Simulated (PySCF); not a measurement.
Point groups of optimised structures. The calculation used PySCF, PBE0-D3(BJ)/def2-SVP geometry optimisation, gas phase. The symmetry is that of the one conformer found, every atom within 0.08 Å of its image; none is proved a minimum here.

(1) `[O:1]=[C:2]=[N:3][CH:4]1[CH2:5][CH2:6]1` with C2–N3–C4–C5 -34°: symmetry, top, dipole?

(2) Point group, rotor type and polarity of `[H]/[N:1]=[CH:2]/[CH:3]([Cl:4])[Cl:5]` with N1–C2–C3–Cl4 -119°?

(3) What symmetry has `[O:1]=[CH:2][NH:3][C:4]1=[CH:5][CH2:6]1` with O1–C2–N3–C4 0°, C2–N3–C4–C5 180°?

(4) `[Cl:1]/[CH:2]=[CH:3]/[Cl:4]`: symmetry, top, dipole?

(5) Point group, rotor type and polarity of `[Cl:1]/[CH:2]=[CH:3]\[Cl:4]`?

(6) Point group, rotor type and polarity of SiHMe2(NHMe) (`[H][Si](C)(C)NC`)?

(7) What symmetry has `[Cl:1][CH2:2][C:3]([Cl:4])([Cl:5])[Cl:6]`?

(8) Point group, rotor type and polarity of `[CH3:1][c:2]1[cH:3][n:4][o:5][cH:6]1` with H–C1–C2–C3 -59° (nearest H)?

Results:

(1) Cs; near-prolate asymmetric top; symmetry number 1; 2 operations, which sort the 11 atoms into 8 sets; dipole 3.01 D, in the ab plane, which is the mirror; A, B, C = 11423, 2015, 1982 MHz; heavy atoms equivalent by symmetry: C5/C6.

(2) Cs; asymmetric top; symmetry number 1; 2 operations, which sort the 8 atoms into 7 sets; dipole 1.58 D; A, B, C = 3167, 2841, 1581 MHz; heavy atoms equivalent by symmetry: Cl4/Cl5.

(3) Cs; asymmetric top; symmetry number 1; 2 operations, which sort the 11 atoms into 10 sets; dipole 3.70 D, in the ab plane, which is the mirror; A, B, C = 9395, 2608, 2070 MHz.

(4) C2h; near-prolate asymmetric top; symmetry number 2; 4 operations, which sort the 6 atoms into 3 sets; dipole forbidden by symmetry (computed 0.00 D); heavy atoms equivalent by symmetry: Cl1/Cl4, C2/C3.

(5) C2v; near-prolate asymmetric top; symmetry number 2; 4 operations, which sort the 6 atoms into 3 sets; dipole 1.80 D, along b, the twofold axis; heavy atoms equivalent by symmetry: Cl1/Cl4, C2/C3.

(6) C1; asymmetric top; symmetry number 1; this conformer is chiral (no improper operation); dipole 1.10 D; A, B, C = 5178, 2622, 1945 MHz.

(7) Cs; asymmetric top; symmetry number 1; 2 operations, which sort the 8 atoms into 6 sets; dipole 1.45 D, in the ac plane, which is the mirror; heavy atoms equivalent by symmetry: Cl4/Cl5.

(8) Cs; asymmetric top; symmetry number 1; 2 operations, which sort the 11 atoms into 10 sets; dipole 3.33 D, in the ab plane, which is the mirror; A, B, C = 9285, 3419, 2539 MHz.

Run times: 8 timed runs behind this (PBE0-D3(BJ)/def2-SVP geometry optimisation; inputs of 6 to 16 atoms) took 8.1 to 54 s of wall time each (median 26 s), on one thread of various Arm Neoverse processors (where recorded). Some hosts were shared with other jobs, which can slow a run.
